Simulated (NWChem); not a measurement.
# acetone (C3H6O); SMILES CC(=O)C

Program: NWChem. Pople sets run with spherical d functions. Each level has its own optimisation; frequencies are unscaled.

```
level                                 r C–C (Å)  r C–O (Å)  highest harmonic frequency (cm⁻¹)  lowest (cm⁻¹)  zero-point energy (kcal/mol)  dipole (D)
------------------------------------  ---------  ---------  ---------------------------------  -------------  ----------------------------  ----------
Hartree-Fock/STO-3G                       1.543      1.219                               3764            117                          62.6        1.92
Hartree-Fock/3-21G                        1.515      1.211                               3307             88                          56.4        3.14
Hartree-Fock/6-31G*                       1.513      1.192                               3322             48                          56.4        3.12
B3LYP/6-31G*                              1.521      1.216                               3167             45                          52.8        2.81
LDA (Slater exchange, VWN5)/def2-SVP      1.502      1.212                               3107             17                          50.5        2.81
PBE/def2-SVP                              1.522      1.220                               3108             19                          50.7  (withheld)
BLYP/def2-SVP                             1.532      1.222                               3076             34                          50.5        2.65
```

**Question.** Fill in the missing entries.

**Answer.** 
- PBE/def2-SVP, dipole (D): 2.71
